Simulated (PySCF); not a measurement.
The group X on NC-X is varied. Gas-phase values, no solvent. One relaxed conformer stands for each flexible species; it need not be the lowest. Strings in code marks are SMILES.

Calculation: PySCF 2.14.0 with PBE-D3(BJ)/def2-TZVP // B3LYP-D3(BJ)/def2-TZVP. All candidates: neutral, multiplicity 1. 

```yaml
LUMO: -2.69 eV
HOMO–LUMO gap: 4.65 eV
dipole_moment: 3.88 D
```

Task: Which member has these values?
A. `N#CO[SiH3]`
B. `C#N`
C. `CC(=O)C#N`
D. `C=CC#N`

Result: D, `C=CC#N`. The others give `CC(=O)C#N`: -3.57 eV, 3.50 eV, 3.42 D; `C#N`: -0.86 eV, 8.18 eV, 2.93 D; `N#CO[SiH3]`: -1.88 eV, 5.48 eV, 4.64 D
